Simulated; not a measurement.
The same path of BH2O (4 atoms, charge 0, multiplicity 2) was run twice with different band settings. Lost on the way: O2–H4. Made: B1–H4.

Level of theory: UKS BHLYP-D4/def2-SVPD.

Relaxed end points:

```xyz
4
Properties=species:S:1:pos:R:3
B -0.013 -0.477 0.397
O 0.132 0.532 -0.452
H -1.064 -1.034 0.540
H 1.001 0.920 -0.505
```

```xyz
4
Properties=species:S:1:pos:R:3
B 0.032 -0.034 0.018
O -0.645 0.664 -0.831
H -0.529 -0.916 0.615
H 1.197 0.226 0.178
```

Common settings: climbing image yes; spring 5.0 eV/Å²; optimiser quadratic models (default); start path through a guess of the saddle point; force threshold 0.05 eV/Å; iteration limit 60; end points relaxed.

| run | movable images |
| --- | --- |
| 1 | 9 |
| 2 | 2 |

Question: What does each run give, and how far can it be trusted?

Answer: Run 1: converged after 8 iterations, highest image 1.436 eV above the first end. A vibrational analysis at the climbing image gives one clearly imaginary mode, 1998i cm⁻¹: a first-order saddle point.
Run 2: converged after 12 iterations, highest image 1.436 eV above the first end. Neighbouring images differ by up to 1.4 eV, so the band resolves the path poorly. Another band between the same ends (9 images) ends at a top of the same energy, where a vibrational analysis finds 1 clearly imaginary mode. So few images can step over the top or miss a turn of the path.

Wall time of the runs: BHLYP-D4/def2-SVPD relaxation (2 runs, 4 atoms), 9.1 to 12 s each; BHLYP-D4/def2-SVPD vibrational analysis, 17 s; BHLYP-D4/def2-SVPD path search (2 runs, 4 atoms), 35 s to 1.7 min each. They ran on one thread of Arm Neoverse V1. The times give a sense of scale, and aren't a controlled comparison. The hosts were shared, so the times are rough. The program was a development build.
